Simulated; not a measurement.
Compare A (`C=C1CC1F`) with its isomer B (`CC1=CC1F`).

Isolated molecules relaxed with PBE0-D4/def2-TZVP; ΔE leaves out vibrations. CBS: MP2 limit from def2 TZ/QZ plus the TZ coupled-cluster correction, frozen cores. Functionals use def2-TZVPP.

Q: Which is lower in electronic energy at CCSD(T)/CBS, and by how much? (An estimate is asked.)

A: Computed: A, by 1.9 kJ/mol.

Q: Give E(B) − E(A) in kJ/mol with ωB97M-V, PBE0-D4, CCSD/def2-TZVPP, MP2/def2-TZVPP, BLYP-D4, r2SCAN-D4, CCSD(T)/def2-TZVPP. (Best estimate.)

A: Computed: ωB97M-V 3.1, PBE0-D4 3.2, CCSD/def2-TZVPP 5.3, MP2/def2-TZVPP -3.3, BLYP-D4 6.3, r2SCAN-D4 3.8, CCSD(T)/def2-TZVPP 4.9. The order is the other way round with MP2/def2-TZVPP.

Q: Does the order hold for the free energy at 298.15 K (harmonic terms from PBE0-D4)? (An estimate is asked.)

A: The calculation gave: Too close to call: G(B) − G(A) = -0.6 kJ/mol.

Largest T1 diagnostic: 0.011.

Leaving LDA and LC-ωPBE aside and taking each functional with its dispersion term where it has one, the values, not all of them listed here, spread over 6.2 kJ/mol, from PBE-QIDH to BLYP-D4. At CCSD(T), def2-SVP lies +3.9 kJ/mol from the extrapolated value and def2-TZVPP +3.0 kJ/mol.

Wall-clock times of runs on species here (10 atoms): BLYP-D4/def2-TZVPP single point (2 runs), 2 to 3.5 s each; PBE0-D4/def2-TZVP vibrational analysis (2 runs), 2.4 to 4.7 min each. They ran on 2 threads of Arm Neoverse V2 or Intel Xeon Platinum 8259CL. The hosts were shared, so the times are rough. The program was a development build.
